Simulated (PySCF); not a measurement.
# A series of derivatives of N#Cc1ccccc1

Parent skeleton `[N:1]#[C:2][c:3]1[cH:4][cH:5][cH:6][cH:7][cH:8]1`; one hydrogen on atom 4 is replaced by X. Hydrogens on one atom are averaged.

Method: geometry from GFN2-xTB, GIAO PBE0/pcSseg-1 shieldings, in PySCF 2.14.0 with density-fitted response routines (one computed conformer, non-relativistic Hamiltonian, in vacuum).

Shifts are taken against calculated references (same method and geometry level): 15N (267.73 ppm) against NH3; TMS for 13C (186.93 ppm) and 1H (31.72 ppm).

Parent (X = H): N1 316.5, C2 124.5, C3 117.8, C4 140.0, C5 134.5, C6 137.7, C7 134.5, C8 140.0, H(C5) 7.78 ppm. Effects are Δδ = δ(X) − δ(H), positive for deshielding.

Problem. Order these by the shift of H(C5), most shielded first.
A. X = Cl
B. X = CH2F
C. X = F
D. X = NH2

Solution. D (-1.01 ppm), C (-0.28 ppm), A (-0.03 ppm), B (+0.23 ppm).

Experimental scales use liquid or dissolved standards, which lie at an offset from isolated NH3 (liquid NH3: subtract about 20 ppm). Unscaled 15N shifts of sp2 nitrogen come out 20 to 40 ppm too high even then.

Run times: 6 timed runs behind this (PBE0/pcSseg-1 NMR shielding; inputs of 13 to 16 atoms) took 17 to 44 s of wall time each (median 35 s), on one thread of Arm Neoverse V1 or Intel Xeon Platinum 8259CL (where recorded). Some hosts were shared with other jobs, which can slow a run.
